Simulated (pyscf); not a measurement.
`[OH][SiH2][O][Zn][OH]` + `[H][H]` → `[OH][SiH3]` + `[OH][Zn][OH]`, a multi-bond step (singlet surface; O–Zn, H–H, O–Si broken, H–O, O–Zn, H–Si formed). Single points on ωB97X-D3(BJ)/def2-SVP structures (PySCF, gas phase). Energies in eV from the separated reactants.

Small-basis levels: PySCF, no dispersion term, spherical d functions. AM1 to PM7: differences of heats of formation from MOPAC, which are fitted to 298 K values and so differ in kind from electronic energies by zero-point and thermal terms. GFN2-xTB: tblite. Cost: rough CPU time at the saddle relative to B3LYP/6-31G*+LANL2DZ, from one job on a shared machine.

```csv
level,barrier,reaction energy,cost
HF/3-21G,1.67,+1.97,0.06
HF/6-31G*+LANL2DZ,2.29,+1.41,0.1
MP2/6-31G*+LANL2DZ,2.04,+1.76,0.1
SVWN5/6-31G*+LANL2DZ,0.87,+1.68,1
BP86/6-31G*+LANL2DZ,1.45,+1.53,2
B3LYP/STO-3G,2.00,+0.53,1
B3LYP/LANL2DZ,1.34,+1.07,0.7
B3LYP/6-311+G**+LANL2DZ,1.47,+1.17,2
PBE/def2-SVP,1.11,+1.21,2
GFN2-xTB,1.71,+1.26,–
AM1,___,+0.72,–
PM6,1.96,+2.77,–
ωB97M-D3(BJ)/def2-TZVP,___,+1.21,–
```

### Question
Some entries are withheld; supply them.

### Answer

- AM1, barrier: 2.34
- ωB97M-D3(BJ)/def2-TZVP, barrier: 1.62

Against the last row the barrier runs from -0.75 (SVWN5/6-31G*+LANL2DZ) to +0.72 eV (AM1). At HF/3-21G, SVWN5/6-31G*+LANL2DZ, BP86/6-31G*+LANL2DZ, PBE/def2-SVP, PM6 this geometry lies under one side, so the entry may be no barrier of that level: it is a single point on another level's saddle. ωB97M-D3(BJ)/def2-TZVP has limits of its own. On the reactant side the descent ends in a weakly bound adduct (not fully relaxed), 0.04 eV under the separated species and 1.67 eV under the saddle at ωB97X-D3(BJ)/def2-TZVP. On the product side the descent ends in an adduct with a O–Zn, O–Si contact, 0.74 eV under the separated species and 1.05 eV under the saddle at ωB97X-D3(BJ)/def2-TZVP. What is counted as broken (O–Zn, O–Si) persists as a longer contact in the product adduct; parting that adduct is a step of its own. At the saddle there is also a short H–Si contact that neither side keeps. In HO–SiH₂–O–Zn–OH, Si and Zn lie close because they share the bridging O, not through a dative bond between them. This is the saddle that the search found; another between the same sides may lie lower. In the def2 sets elements up to Kr have no core potential.
